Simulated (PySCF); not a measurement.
Isomers of C3H6NP, mass 87.024 u with the commonest isotopes. Level of theory: CAM-B3LYP/def2-SVPD in PySCF (dipole) on a GFN2-xTB geometry, gas phase. One conformer each, none proved a minimum here; rigid rotors.

Task: Order these by rotational constant C, largest first.
A. `[N:1]#[C:2][CH2:3][CH2:4][PH2:5]` with C2–C3–C4–P5 180°, C3–C4–P5–H 46° and -46°
B. `[CH3:1][PH:2][CH2:3][C:4]#[N:5]` with C1–P2–C3–C4 -55°
C. `CN(C#P)C`

Result: B (2189 MHz), C (1850 MHz), A (1434 MHz).

Task: Order these by rotational constant A, smallest first.
A. `[N:1]#[C:2][CH2:3][CH2:4][PH2:5]` with C2–C3–C4–P5 180°, C3–C4–P5–H 46° and -46°
B. `CN(C)C#P`
C. `[CH3:1][PH:2][CH2:3][C:4]#[N:5]` with C1–P2–C3–C4 -55°

Result: C (7070 MHz), B (9232 MHz), A (22530 MHz).

Task: Order these by radius of gyration √(Σ m r²/M), largest first.
A. `[N:1]#[C:2][CH2:3][CH2:4][PH2:5]` with C2–C3–C4–P5 180°, C3–C4–P5–H 46° and -46°
B. `CN(C)C#P`
C. `[CH3:1][PH:2][CH2:3][C:4]#[N:5]` with C1–P2–C3–C4 -55°

Result: A (2.027 Å), B (1.783 Å), C (1.678 Å).

```csv
SMILES,point group,Ia (u·Å²),Ib (u·Å²),Ic (u·Å²),κ,μa (D),μb (D),μc (D)
CPCC#N,C1,71.49,187.98,230.83,-0.80,2.48,1.23,1.21
CN(C)C#P,Cs,54.74,225.09,273.23,-0.89,3.43,0.00,0.07
N#CCCP,Cs,22.43,340.25,352.32,-1.00,3.00,1.44,0.00
```

Time and hardware: 3 timed runs behind this (TDDFT CAM-B3LYP/def2-SVPD; inputs of 11 atoms) needed 15 to 61 s of wall time each, on one thread of Arm Neoverse V1 (where recorded). Some hosts were shared with other jobs, which can slow a run.
